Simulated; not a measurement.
Input for the program: R-B2PLYP/def2-TZVPP on O3 (SMILES O=[O+][O-]), 2S+1 = 1, a spin state set in the input, which need not be the lowest.

Input:
```yaml
crystal:
  periodic: [false, false, false]
  atoms:
    - {symbol: O, position_ang: [-1.07050387, -0.24094745, 0.00000000]}
    - {symbol: O, position_ang: [-0.01064451, 0.42843715, 0.00000000]}
    - {symbol: O, position_ang: [1.08114838, -0.18748970, 0.00000000]}
basis:
  gaussian:
    orbitals: def2-TZVPP
hamiltonian:
  xc: {name: B2PLYP}
magnetization: {spin_polarized: false}
correlation: {electrons: outside_noble_gas}
```

Program output:

```
WARN dft: RAYON_NUM_THREADS=2 ignored (pool sized by the plan → 2); use --threads N
Functional definition: B2PLYP
integrals: 0.04 GiB planned
626 factors; integrals over basis functions are off by at most 8.1e-4 eV
mean field: 0.23 GiB planned
mean field evaluation 1: about -6122.3881 eV, gradient 4.8e1 eV
mean field evaluation 2: about -6122.3912 eV, gradient 4.8e1 eV
mean field evaluation 4: about -6125.8757 eV, gradient 2.6e0 eV
mean field evaluation 8: about -6125.8904 eV, gradient 5.7e-2 eV
mean field evaluation 16: about -6125.8904 eV, gradient 2.1e-5 eV
mean field -6125.89036401 eV, -225.1223185999 hartree, gradient 2.0e-6 eV, S^2 0.000000; 0 other end points of the search recorded, 0 dependent functions left out; unrestricted orbitals would lower it
3 core orbitals not correlated
reference -6125.89045793 eV, -225.1223220514 hartree; 9, 9 occupied and 81, 81 virtual orbitals, 626 factors
second order -26.44010767 eV of doubles, -0.00000000 eV of singles
Total energy: -6133.02928700 eV, -225.3846691809 hartree
```

The calculation finished and met its thresholds.

Cost: roughly 1.4 core-seconds.
